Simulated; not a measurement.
System: methylamine, CH5N, net charge 0, singlet state. SMILES: NC
Geometry: optimised at B3LYP-D3(BJ)/def2-TZVP.

Wanted: vertical triplet-singlet gap, E(triplet) - E(singlet), in eV. Set-up: no spin-orbit coupling; each state is the SCF solution reached for its charge and spin; open shells spin-unrestricted; valence correlation only; no dispersion term unless named; non-relativistic. CBS marks a two-point X^-3 extrapolation of the correlation energy; Hartree-Fock from the larger set. [CCSD(T)-MP2]/basis is that difference in the basis named. Ab initio and DFT rows: single points at B3LYP-D3(BJ) geometries. Levels can end on unlike triplets.

| species | coefficient | E at B3LYP/STO-3G, Eh | E at B3LYP/def2-TZVPD, Eh |
|---|---|---|---|
| charge 0, triplet | +1 | -94.20963 | -95.69483 |
| charge 0, singlet | -1 | -94.63233 | -95.90299 |

Coupled cluster is a level with limits of its own, used here on species with T1 under 0.025 (0.045 for open shells) and stable references: RI-MP2/CBS(def2-TZVPPD,def2-QZVPPD)+[CCSD(T)-MP2]/def2-TZVPPD. Value to compare with, RI-MP2/CBS(def2-TZVPPD,def2-QZVPPD)+[CCSD(T)-MP2]/def2-TZVPPD: 5.95 eV. 1 Eh = 27.2114 eV.

Compute it at each level from the table, and compare with RI-MP2/CBS(def2-TZVPPD,def2-QZVPPD)+[CCSD(T)-MP2]/def2-TZVPPD.


- B3LYP/STO-3G: the sum of coefficient times E is 0.42270 Eh, or 11.502 eV. Result: 11.50 eV. Its difference against RI-MP2/CBS(def2-TZVPPD,def2-QZVPPD)+[CCSD(T)-MP2]/def2-TZVPPD is 5.55 eV.
- B3LYP/def2-TZVPD: the sum of coefficient times E is 0.20816 Eh, or 5.664 eV. Result: 5.66 eV. Its difference against RI-MP2/CBS(def2-TZVPPD,def2-QZVPPD)+[CCSD(T)-MP2]/def2-TZVPPD is -0.29 eV.
